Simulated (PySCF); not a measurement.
A molecule has these computed properties:

mean static polarisability (ωB97X/def2-TZVPD, PySCF; gas phase, geometry B3LYP-D3(BJ)/def2-TZVP): 67.5 bohr³
dipole moment (r2SCAN/def2-TZVPD, PySCF; gas phase, geometry B3LYP-D3(BJ)/def2-TZVP): 0.39 D
mean static polarisability (PBE/def2-TZVPD, PySCF; gas phase, geometry B3LYP-D3(BJ)/def2-TZVP): 72.8 bohr³
mean static polarisability (r2SCAN/def2-TZVPD, PySCF; gas phase, geometry B3LYP-D3(BJ)/def2-TZVP): 69.7 bohr³
dipole moment (ωB97X/def2-TZVPD, PySCF; gas phase, geometry B3LYP-D3(BJ)/def2-TZVP): 0.41 D
dipole moment (PBE/def2-TZVPD, PySCF; gas phase, geometry B3LYP-D3(BJ)/def2-TZVP): 0.44 D

### Question
Identify it.
A. CH2 (SMILES [CH2], multiplicity 1)
B. C2H6Se (SMILES C[Se]C)
C. C2H6Al (SMILES [CH3][Al][CH3], multiplicity 2)
D. CH3AlF2 (SMILES [CH3][Al]([F])[F])

### Answer
C, C2H6Al (SMILES [CH3][Al][CH3], multiplicity 2). The others differ: CH3AlF2 (SMILES [CH3][Al]([F])[F]) has dipole moment 2.35 D (r2SCAN/def2-TZVPD, PySCF; gas phase, geometry B3LYP-D3(BJ)/def2-SVP) and dipole moment 2.39 D (PBE/def2-TZVPD, PySCF; gas phase, geometry B3LYP-D3(BJ)/def2-SVP); CH2 (SMILES [CH2], multiplicity 1, the excited singlet rather than the triplet ground state) has dipole moment 1.78 D (r2SCAN/def2-TZVPD, PySCF; gas phase, geometry B3LYP-D3(BJ)/def2-TZVPD) and mean static polarisability 17.3 bohr³ (PBE/def2-TZVPD, PySCF; gas phase, geometry B3LYP-D3(BJ)/def2-TZVPD); C2H6Se (SMILES C[Se]C) has dipole moment 1.46 D (PBE/def2-TZVPD, PySCF; gas phase, geometry PBE-D3(BJ)/def2-SVP) and mean static polarisability 59.5 bohr³ (PBE/def2-TZVPD, PySCF; gas phase, geometry PBE-D3(BJ)/def2-SVP).
